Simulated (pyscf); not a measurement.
# Hydrogen abstraction: H₃C–Zn–Cl + CH₃• → •H₂C–Zn–Cl + CH₄

Gas phase, doublet surface, charge 0. Bonds broken: C1–H4. Bonds formed: H4–C7. Structures and frequencies: ωB97X-D3(BJ)/def2-SVP in PySCF.

Transition state (Å):

```xyz
10

C     -1.8678     0.5311    -0.0073
Zn    -1.9691    -1.1265     0.9479
Cl    -2.0068    -2.9748     1.9717
H     -0.7249     0.5548    -0.6572
H     -2.6081     0.6689    -0.8108
H     -1.8153     1.4402     0.6117
C      0.4399     0.6865    -1.3777
H      0.3650     1.6620    -1.8733
H      1.2404     0.6351    -0.6288
H      0.4357    -0.1612    -2.0747
```

One imaginary mode, 1763i cm⁻¹; descent along it reached the two sides named, in the forms told below.

| bond | change | reactant side (Å) | saddle | product side |
|---|---|---|---|---|
| C1–H4 | breaks | 1.101 | 1.315 | 3.1 |
| H4–C7 | forms | 3.3 | 1.376 | 1.100 |

Electronic energies relative to the separated reactants (kcal/mol):

```
level                   barrier  reaction energy  reverse barrier
----------------------  -------  ---------------  ---------------
ωB97X-D3(BJ)/def2-TZVP     13.0             -4.8             17.8
PBE/def2-TZVP               7.7             -4.2             11.9
r²SCAN/def2-TZVP           11.0             -4.1             15.1
B3LYP-D3(BJ)/def2-TZVP     11.1             -4.2             15.4
PBE0-D3(BJ)/def2-TZVP      10.5             -4.0             14.5
M06-2X/def2-TZVP           13.9             -4.2             18.1
ωB97M-D3(BJ)/def2-TZVP     14.3             -4.2             18.5
HF/def2-TZVP               28.7             -4.8             33.5
```

With ωB97M-D3(BJ)/def2-TZVP energies and thermal terms (ideal gas, 1 atm, RRHO with modes under 100 cm⁻¹ raised to 100, one conformer, R ln 2 for chiral ones without a mode under 150 cm⁻¹), in kcal/mol:

| T (K) | ΔH‡ | ΔG‡ | ΔH | ΔG |
|---|---|---|---|---|
| 298 | 12.9 | 21.6 | -3.3 | -3.0 |
| 600 | 13.2 | 30.4 | -3.6 | -2.7 |
| 900 | 14.0 | 38.8 | -3.8 | -2.2 |
| 1200 | 14.8 | 47.0 | -3.9 | -1.6 |

On the reactant side the descent ends in a complex, 5.8 kcal/mol under the separated species and 18.8 kcal/mol under the saddle at ωB97X-D3(BJ)/def2-TZVP. This is the saddle that the search found; another between the same sides may lie lower. The angle at the transferred H is 175°. Elements up to Kr have no core potential and no relativistic terms here.
